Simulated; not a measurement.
**Interlayer binding energy of 1T (CdI2-type) HfTe₂ (structure not from a measured cell) at several levels of theory**

No measured value is used here.

```json
[
 {"level (code)": "LDA", "value (meV/Å²)": "18.5", "cell (Å³/atom)": "27.64"},
 {"level (code)": "PBE", "value (meV/Å²)": "…", "cell (Å³/atom)": "32.92"},
 {"level (code)": "PBEsol", "value (meV/Å²)": "…", "cell (Å³/atom)": "28.70"},
 {"level (code)": "PBE-D3(BJ)", "value (meV/Å²)": "32.1", "cell (Å³/atom)": "28.67"},
 {"level (code)": "PBE-D4", "value (meV/Å²)": "26.2", "cell (Å³/atom)": "29.13"},
 {"level (code)": "rVV10", "value (meV/Å²)": "26.1", "cell (Å³/atom)": "31.34"}
]
```

### Question
Fill in the missing entries.

### Answer

- PBE, value (meV/Å²): 1.8
- PBEsol, value (meV/Å²): 9.6

Density-functional levels without +SOC have no spin–orbit coupling. LDA: LDA has no dispersion term either, though it tends to give short spacings of layers, chains or molecules. LDA, PBE, PBEsol, PBE-D3(BJ), PBE-D4, rVV10: the relaxation could not lower the start's symmetry, so the cell can be a saddle point above a distorted one. PBE, PBEsol: the cell comes from a level without a dispersion term, which matters for the spacing of layers, chains or molecules. Each level is taken at its own relaxed cell. The program's density-functional and Hartree–Fock values are scalar-relativistic unless marked +SOC, with PAW data made under PBE.
